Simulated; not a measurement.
We consider hcp Ru, described by LDA (plane waves, PAW).

Run with plane-wave cutoff 500 eV, 20×14×1 k mesh (along the axes of the cell as run), Fermi–Dirac smearing 0.1 eV, scalar-relativistic PAW data made under PBE.

The (10-10) face can be cut in two ways. Here the wide layer spacing is outermost on both sides of the slab, which is the rougher, less stable termination; the usual one has the narrow spacing outermost.

Q: Predict the surface energy of the (10-10) face and work function of the (10-10) face.

A: 
* **surface energy of the (10-10) face**: 4.37 J/m²
* **work function of the (10-10) face**: 4.59 eV

The slab of 12 atoms is relaxed and unreconstructed.

The computed numbers hold no vibrational or temperature effects.

Cost on a shared machine: very roughly 13 core-minutes.
